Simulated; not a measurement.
**ClH₄OSi−: geometry optimisation**

Aim: relax ClH₄OSi− at this level.

Method: RHF/def2-TZVPD; program: unnamed code.

### 1 The system as given

7 atoms, charge -1, spin multiplicity 1.

Atoms are counted from 1 here; the program's logs count them from 0.

Bond lengths: O1–H2 0.972 Å, O1–H5 1.012 Å, Si3–Cl4 2.272 Å, Si3–H6 1.550 Å, Si3–H7 1.551 Å. Angles: H2–O1–H5 101.1°, Cl4–Si3–H6 96.0°, Cl4–Si3–H7 95.8°, H6–Si3–H7 94.0°.

Coordinates:

```xyz
7
charge -1, multiplicity 1
O    -0.3209   -0.2157   -2.4299
H    -0.2960    0.7510   -2.5320
Si    0.2460   -0.1852    0.8962
Cl   -1.3970    0.6671    2.2132
H    -0.1863   -0.3104   -1.4310
H     0.5696   -1.3985    1.8044
H     1.3846    0.6917    1.4791
```

### 2 Relaxation

Contents of input.yaml:

```yaml
crystal:
  periodic: [false, false, false]
  atoms:
    - { symbol: O, position_ang: [-0.320862, -0.215659, -2.429899] }
    - { symbol: H, position_ang: [-0.296032, 0.751041, -2.532001] }
    - { symbol: Si, position_ang: [0.246037, -0.185221, 0.896206] }
    - { symbol: Cl, position_ang: [-1.397008, 0.667054, 2.213192] }
    - { symbol: H, position_ang: [-0.186308, -0.310418, -1.431029] }
    - { symbol: H, position_ang: [0.569589, -1.398492, 1.80444] }
    - { symbol: H, position_ang: [1.384584, 0.691696, 1.479091] }
total_charge: -1
basis:
  gaussian: { orbitals: def2-TZVPD }
hamiltonian:
  xc: hf
output:
  forces: true
relax:
  f_tol: 0.003
  max_steps: 120
```

Launch:

```bash
$ dft run input.yaml --threads 1 --pin off --max-ram 2560MiB --backend cpu --events-out ev --progress --plain --runs-dir out
```

The program printed:

```text
Warning: RAYON_NUM_THREADS=1 ignored (pool sized by the plan → 1); use --threads N
The last accepted step is kept in <dir> (removed where the run ends without a failure and the disk answers)
Engine: dft, aarch64-unknown-linux-gnu
Functional definition: HF
  exchange = exact_x
  correlation = 0
1097 factors; their error is unknown
mean field evaluation 1: about -22467.4800 eV, gradient 2.1e1 eV
mean field evaluation 2: about -22468.5878 eV, gradient 1.0e1 eV
mean field evaluation 4: about -22468.8314 eV, gradient 7.0e-1 eV
mean field evaluation 8: about -22469.0243 eV, gradient 4.2e-1 eV
mean field -22469.02452159 eV, -825.7214211166 hartree, gradient 1.7e-5 eV, S^2 0.000000; 0 other end points of the search recorded, 0 dependent functions left out
the calculation of the forces begins
reference -22469.02452159 eV, -825.7214211166 hartree; 22, 22 occupied and 143, 143 virtual orbitals, 1097 factors
relax step   1: F+E_penalty+E_count = -22469.02452159 eV  Δ(F+E_penalty+E_count) = +0.000e0 eV  max|allowed force component| = 2.044e0 eV/Å  Δτ_max = 0.0000 Å  (34 SCF iters, accepted)
these checks for a lower state are left out or cut short: starts, cluster_reference, orbital_swaps, neighbouring_geometries, increment
1097 factors; their error is unknown
mean field evaluation 16: about -22468.9614 eV, gradient 1.1e-1 eV
mean field -22469.15292032 eV, -825.7261396829 hartree, gradient 1.8e-5 eV, S^2 0.000000; 0 other end points of the search recorded, 0 dependent functions left out
the calculation of the forces begins
reference -22469.15292032 eV, -825.7261396829 hartree; 22, 22 occupied and 143, 143 virtual orbitals, 1097 factors
relax step   2: F+E_penalty+E_count = -22469.15292032 eV  Δ(F+E_penalty+E_count) = -1.284e-1 eV  max|allowed force component| = 1.336e0 eV/Å  Δτ_max = 0.1948 Å  (36 SCF iters, accepted)
these checks for a lower state are left out or cut short: starts, cluster_reference, orbital_swaps, neighbouring_geometries, increment
1097 factors; their error is unknown
mean field -22469.08683465 eV, -825.7237110795 hartree, gradient 1.9e-5 eV, S^2 0.000000; 0 other end points of the search recorded, 0 dependent functions left out
the calculation of the forces begins
reference -22469.08683465 eV, -825.7237110795 hartree; 22, 22 occupied and 143, 143 virtual orbitals, 1097 factors
relax step   3: F+E_penalty+E_count = -22469.08683465 eV  Δ(F+E_penalty+E_count) = +6.609e-2 eV  max|allowed force component| = 2.181e0 eV/Å  Δτ_max = 0.1368 Å  (36 SCF iters, rejected (line search))
[... from here on, the SCF cycles and remarks between the steps are left out ...]
relax step   4: F+E_penalty+E_count = -22469.18519464 eV  Δ(F+E_penalty+E_count) = -3.227e-2 eV  max|allowed force component| = 8.949e-1 eV/Å  Δτ_max = 0.0684 Å  (32 SCF iters, accepted)
relax step   5: F+E_penalty+E_count = -22469.19835992 eV  Δ(F+E_penalty+E_count) = -1.317e-2 eV  max|allowed force component| = 2.403e-2 eV/Å  Δτ_max = 0.0609 Å  (31 SCF iters, accepted)
relax step   6: F+E_penalty+E_count = -22469.19864660 eV  Δ(F+E_penalty+E_count) = -2.867e-4 eV  max|allowed force component| = 1.029e-1 eV/Å  Δτ_max = 0.0248 Å  (30 SCF iters, accepted)
relax step   7: F+E_penalty+E_count = -22469.20154832 eV  Δ(F+E_penalty+E_count) = -2.902e-3 eV  max|allowed force component| = 1.762e-2 eV/Å  Δτ_max = 0.1329 Å  (36 SCF iters, accepted)
relax step   8: F+E_penalty+E_count = -22469.20150822 eV  Δ(F+E_penalty+E_count) = +4.010e-5 eV  max|allowed force component| = 1.105e-1 eV/Å  Δτ_max = 0.0340 Å  (29 SCF iters, rejected (line search))
relax step   9: F+E_penalty+E_count = -22469.20192847 eV  Δ(F+E_penalty+E_count) = -3.801e-4 eV  max|allowed force component| = 1.385e-2 eV/Å  Δτ_max = 0.0170 Å  (30 SCF iters, accepted)
relax step  10: F+E_penalty+E_count = -22469.19966034 eV  Δ(F+E_penalty+E_count) = +2.268e-3 eV  max|allowed force component| = 6.218e-1 eV/Å  Δτ_max = 0.0977 Å  (31 SCF iters, rejected (line search))
relax step  11: F+E_penalty+E_count = -22469.20304045 eV  Δ(F+E_penalty+E_count) = -1.112e-3 eV  max|allowed force component| = 8.544e-3 eV/Å  Δτ_max = 0.0489 Å  (30 SCF iters, accepted)
relax step  12: F+E_penalty+E_count = -22469.20367071 eV  Δ(F+E_penalty+E_count) = -6.303e-4 eV  max|allowed force component| = 2.011e-1 eV/Å  Δτ_max = 0.0488 Å  (30 SCF iters, accepted)
relax step  13: F+E_penalty+E_count = -22469.20406457 eV  Δ(F+E_penalty+E_count) = -3.939e-4 eV  max|allowed force component| = 2.203e-1 eV/Å  Δτ_max = 0.0404 Å  (30 SCF iters, accepted)
relax step  14: F+E_penalty+E_count = -22469.20696012 eV  Δ(F+E_penalty+E_count) = -2.896e-3 eV  max|allowed force component| = 1.152e-2 eV/Å  Δτ_max = 0.0947 Å  (31 SCF iters, accepted)
relax step  15: F+E_penalty+E_count = -22469.20699487 eV  Δ(F+E_penalty+E_count) = -3.476e-5 eV  max|allowed force component| = 1.154e-2 eV/Å  Δτ_max = 0.0016 Å  (32 SCF iters, accepted)
relax step  16: F+E_penalty+E_count = -22469.17715302 eV  Δ(F+E_penalty+E_count) = +2.984e-2 eV  max|allowed force component| = 1.298e0 eV/Å  Δτ_max = 0.1954 Å  (36 SCF iters, rejected (line search))
relax step  17: F+E_penalty+E_count = -22469.20746238 eV  Δ(F+E_penalty+E_count) = -4.675e-4 eV  max|allowed force component| = 4.706e-2 eV/Å  Δτ_max = 0.0239 Å  (30 SCF iters, accepted)
relax step  18: F+E_penalty+E_count = -22469.20677474 eV  Δ(F+E_penalty+E_count) = +6.876e-4 eV  max|allowed force component| = 3.974e-1 eV/Å  Δτ_max = 0.0976 Å  (31 SCF iters, rejected (line search))
relax step  19: F+E_penalty+E_count = -22469.20839810 eV  Δ(F+E_penalty+E_count) = -9.357e-4 eV  max|allowed force component| = 9.434e-2 eV/Å  Δτ_max = 0.0480 Å  (30 SCF iters, accepted)
relax step  20: F+E_penalty+E_count = -22469.20674892 eV  Δ(F+E_penalty+E_count) = +1.649e-3 eV  max|allowed force component| = 2.887e-1 eV/Å  Δτ_max = 0.0494 Å  (31 SCF iters, rejected (line search))
relax step  21: F+E_penalty+E_count = -22469.20902389 eV  Δ(F+E_penalty+E_count) = -6.258e-4 eV  max|allowed force component| = 6.280e-2 eV/Å  Δτ_max = 0.0247 Å  (30 SCF iters, accepted)
relax step  22: F+E_penalty+E_count = -22469.20960191 eV  Δ(F+E_penalty+E_count) = -5.780e-4 eV  max|allowed force component| = 1.510e-2 eV/Å  Δτ_max = 0.0244 Å  (30 SCF iters, accepted)
relax step  23: F+E_penalty+E_count = -22469.21035861 eV  Δ(F+E_penalty+E_count) = -7.567e-4 eV  max|allowed force component| = 2.834e-2 eV/Å  Δτ_max = 0.0359 Å  (31 SCF iters, accepted)
relax step  24: F+E_penalty+E_count = -22469.21092915 eV  Δ(F+E_penalty+E_count) = -5.705e-4 eV  max|allowed force component| = 1.023e-1 eV/Å  Δτ_max = 0.0535 Å  (31 SCF iters, accepted)
relax step  25: F+E_penalty+E_count = -22469.21233843 eV  Δ(F+E_penalty+E_count) = -1.409e-3 eV  max|allowed force component| = 1.130e-2 eV/Å  Δτ_max = 0.0542 Å  (31 SCF iters, accepted)
relax step  26: F+E_penalty+E_count = -22469.21196289 eV  Δ(F+E_penalty+E_count) = +3.755e-4 eV  max|allowed force component| = 1.068e-1 eV/Å  Δτ_max = 0.0498 Å  (30 SCF iters, rejected (line search))
relax step  27: F+E_penalty+E_count = -22469.21266390 eV  Δ(F+E_penalty+E_count) = -3.255e-4 eV  max|allowed force component| = 1.100e-2 eV/Å  Δτ_max = 0.0244 Å  (30 SCF iters, accepted)
relax step  28: F+E_penalty+E_count = -22469.21297006 eV  Δ(F+E_penalty+E_count) = -3.062e-4 eV  max|allowed force component| = 1.718e-1 eV/Å  Δτ_max = 0.0617 Å  (31 SCF iters, accepted)
relax step  29: F+E_penalty+E_count = -22469.21395806 eV  Δ(F+E_penalty+E_count) = -9.880e-4 eV  max|allowed force component| = 5.759e-3 eV/Å  Δτ_max = 0.0548 Å  (32 SCF iters, accepted)
relax step  30: F+E_penalty+E_count = -22469.21412426 eV  Δ(F+E_penalty+E_count) = -1.662e-4 eV  max|allowed force component| = 6.094e-3 eV/Å  Δτ_max = 0.0179 Å  (31 SCF iters, accepted)
relax step  31: F+E_penalty+E_count = -22469.21475025 eV  Δ(F+E_penalty+E_count) = -6.260e-4 eV  max|allowed force component| = 2.663e-1 eV/Å  Δτ_max = 0.1952 Å  (37 SCF iters, accepted)
relax step  32: F+E_penalty+E_count = -22469.21253795 eV  Δ(F+E_penalty+E_count) = +2.212e-3 eV  max|allowed force component| = 4.034e-1 eV/Å  Δτ_max = 0.1461 Å  (30 SCF iters, rejected (line search))
relax step  33: F+E_penalty+E_count = -22469.21633528 eV  Δ(F+E_penalty+E_count) = -1.585e-3 eV  max|allowed force component| = 1.322e-1 eV/Å  Δτ_max = 0.0709 Å  (31 SCF iters, accepted)
relax step  34: F+E_penalty+E_count = -22469.21838202 eV  Δ(F+E_penalty+E_count) = -2.047e-3 eV  max|allowed force component| = 1.581e-1 eV/Å  Δτ_max = 0.0981 Å  (31 SCF iters, accepted)
relax step  35: F+E_penalty+E_count = -22469.21900576 eV  Δ(F+E_penalty+E_count) = -6.237e-4 eV  max|allowed force component| = 1.310e-1 eV/Å  Δτ_max = 0.0249 Å  (30 SCF iters, accepted)
relax step  36: F+E_penalty+E_count = -22469.22188653 eV  Δ(F+E_penalty+E_count) = -2.881e-3 eV  max|allowed force component| = 2.708e-1 eV/Å  Δτ_max = 0.1953 Å  (36 SCF iters, accepted)
relax step  37: F+E_penalty+E_count = -22469.22323379 eV  Δ(F+E_penalty+E_count) = -1.347e-3 eV  max|allowed force component| = 2.528e-1 eV/Å  Δτ_max = 0.0824 Å  (31 SCF iters, accepted)
relax step  38: F+E_penalty+E_count = -22469.22556624 eV  Δ(F+E_penalty+E_count) = -2.332e-3 eV  max|allowed force component| = 1.716e-1 eV/Å  Δτ_max = 0.0327 Å  (30 SCF iters, accepted)
relax step  39: F+E_penalty+E_count = -22469.22776021 eV  Δ(F+E_penalty+E_count) = -2.194e-3 eV  max|allowed force component| = 3.453e-2 eV/Å  Δτ_max = 0.0424 Å  (31 SCF iters, accepted)
relax step  40: F+E_penalty+E_count = -22469.22846964 eV  Δ(F+E_penalty+E_count) = -7.094e-4 eV  max|allowed force component| = 1.872e-2 eV/Å  Δτ_max = 0.0370 Å  (31 SCF iters, accepted)
relax step  41: F+E_penalty+E_count = -22469.22408753 eV  Δ(F+E_penalty+E_count) = +4.382e-3 eV  max|allowed force component| = 4.567e-1 eV/Å  Δτ_max = 0.1427 Å  (31 SCF iters, rejected (line search))
relax step  42: F+E_penalty+E_count = -22469.22867561 eV  Δ(F+E_penalty+E_count) = -2.060e-4 eV  max|allowed force component| = 1.311e-1 eV/Å  Δτ_max = 0.0555 Å  (31 SCF iters, accepted)
relax step  43: F+E_penalty+E_count = -22469.22902668 eV  Δ(F+E_penalty+E_count) = -3.511e-4 eV  max|allowed force component| = 8.293e-3 eV/Å  Δτ_max = 0.0145 Å  (30 SCF iters, accepted)
relax step  44: F+E_penalty+E_count = -22469.22903099 eV  Δ(F+E_penalty+E_count) = -4.304e-6 eV  max|allowed force component| = 4.769e-3 eV/Å  Δτ_max = 0.0020 Å  (31 SCF iters, accepted)
these checks for a lower state are left out or cut short: starts, cluster_reference, orbital_swaps, neighbouring_geometries, increment
1097 factors; their error is unknown
mean field -22469.22903451 eV, -825.7289368277 hartree, gradient 1.7e-5 eV, S^2 0.000000; 0 other end points of the search recorded, 0 dependent functions left out
the calculation of the forces begins
reference -22469.22903451 eV, -825.7289368277 hartree; 22, 22 occupied and 143, 143 virtual orbitals, 1097 factors
relax step  45: F+E_penalty+E_count = -22469.22903451 eV  Δ(F+E_penalty+E_count) = -3.521e-6 eV  max|allowed force component| = 6.107e-4 eV/Å  Δτ_max = 0.0034 Å  (32 SCF iters, accepted)
1097 factors; their error is unknown
mean field evaluation 288: about -22469.2290 eV, gradient 1.5e-4 eV
mean field -22469.22903451 eV, -825.7289368277 hartree, gradient 1.7e-5 eV, S^2 0.000000; 1 other end points of the search recorded, 0 dependent functions left out
the calculation of the forces begins
reference -22469.22903451 eV, -825.7289368277 hartree; 22, 22 occupied and 143, 143 virtual orbitals, 1097 factors
Total energy: -22469.22903451 eV, -825.7289368277 hartree
Atom 0 at    -0.408691     0.142991    -2.457149 Å, force     0.000022    -0.000044    -0.000103 eV/Å
Atom 1 at    -1.047227     0.476772    -1.845686 Å, force     0.000141    -0.000065     0.000222 eV/Å
Atom 2 at     0.739227    -0.342947     1.050532 Å, force    -0.000173     0.000155     0.000611 eV/Å
Atom 3 at    -1.297735     0.672288     1.010015 Å, force     0.000294    -0.000123    -0.000080 eV/Å
Atom 4 at     0.273879    -0.183575    -1.884430 Å, force    -0.000184     0.000096    -0.000227 eV/Å
Atom 5 at     0.368374    -1.388751     2.088748 Å, force     0.000093     0.000245    -0.000224 eV/Å
Atom 6 at     1.372173     0.623224     2.037970 Å, force    -0.000192    -0.000265    -0.000198 eV/Å
Dipole moment:    -0.263117     0.129818    -0.059226 e Å
```

Run time: 2.6 min. Hardware: 1 thread of Arm Neoverse V1, shared host; peak memory 0.32 GiB.

Relaxation path: (not every step is listed) (the energy doesn't fall at every step)

```csv
step,energy from step 1 (eV),largest force component (eV/Å)
1,0.0000,2.0443
2,-0.1284,1.3363
3,-0.0623,2.1813
4,-0.1607,0.8949
5,-0.1738,0.0240
6,-0.1741,0.1029
7,-0.1770,0.0176
8,-0.1770,0.1105
9,-0.1774,0.0139
12,-0.1791,0.2011
15,-0.1825,0.0115
18,-0.1823,0.3974
21,-0.1845,0.0628
24,-0.1864,0.1023
27,-0.1881,0.0110
30,-0.1896,0.0061
33,-0.1918,0.1322
36,-0.1974,0.2708
39,-0.2032,0.0345
40,-0.2039,0.0187
41,-0.1996,0.4567
42,-0.2042,0.1311
43,-0.2045,0.0083
44,-0.2045,0.0048
45,-0.2045,0.0006
```

Close pairs (by a distance rule), those that changed most:

| bond | before (Å) | after (Å) | change (Å) |
| --- | --- | --- | --- |
| O1–H5 | 1.012 | 0.949 | -0.063 |
| Si3–H7 | 1.551 | 1.520 | -0.031 |
| Si3–H6 | 1.550 | 1.520 | -0.030 |
| O1–H2 | 0.972 | 0.945 | -0.027 |
| Si3–Cl4 | 2.272 | 2.276 | +0.005 |

### 3 Outcome

| quantity | value |
| --- | --- |
| energy gained | 0.2045 eV |
| root mean square move | 0.739 Å |

What this shows: Bond lengths: O1–H2 0.945 Å, O1–H5 0.949 Å, Si3–Cl4 2.276 Å, Si3–H6 1.520 Å, Si3–H7 1.520 Å. Angles: H2–O1–H5 102.5°, Cl4–Si3–H6 95.8°, Cl4–Si3–H7 95.8°, H6–Si3–H7 95.5°. No frequencies were computed here.
